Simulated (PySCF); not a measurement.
Isomers of C5H11N, from PBE0-D3(BJ)/def2-SVP geometry optimisation, gas phase in PySCF. One conformer each, no zero-point energy, no frequencies.

Question: Which is lower in electronic energy at this level?
A. `[CH3:1][N:2]1[CH2:3][CH2:4][CH2:5][CH2:6]1` with C1–N2–C3–C4 -171°, N2–C3–C4–C5 25°, C3–C4–C5–C6 0°, C4–C5–C6–N2 -25°: A = 6683, B = 3170, C = 2359 MHz, dipole 0.38 D
B. 1,2,2-trimethylaziridine (`CN1CC1(C)C`): A = 5080, B = 3063, C = 2621 MHz, dipole 1.23 D

Answer: A. That is `CN1CCCC1`, 19.5 kcal/mol below the other.

| SMILES | mapped SMILES | E (Eh) | relative (kcal/mol) | relative (kJ/mol) | dipole (D) |
| --- | --- | --- | --- | --- | --- |
| CN1CCCC1 | [CH3:1][N:2]1[CH2:3][CH2:4][CH2:5][CH2:6]1 | -251.42248 | 0.0 | 0.0 | 0.38 |
| CN1CC1(C)C | [CH3:1][N:2]1[CH2:3][C:4]1([CH3:5])[CH3:6] | -251.39148 | 19.5 | 81.4 | 1.23 |

As drawn, the higher has a three-membered ring, which the lower lacks.

Time and hardware: of two timed runs behind this (PBE0-D3(BJ)/def2-SVP geometry optimisation; inputs of 17 atoms), the shorter took 38 s of wall time and the longer 70 s, on one thread (processor not recorded).
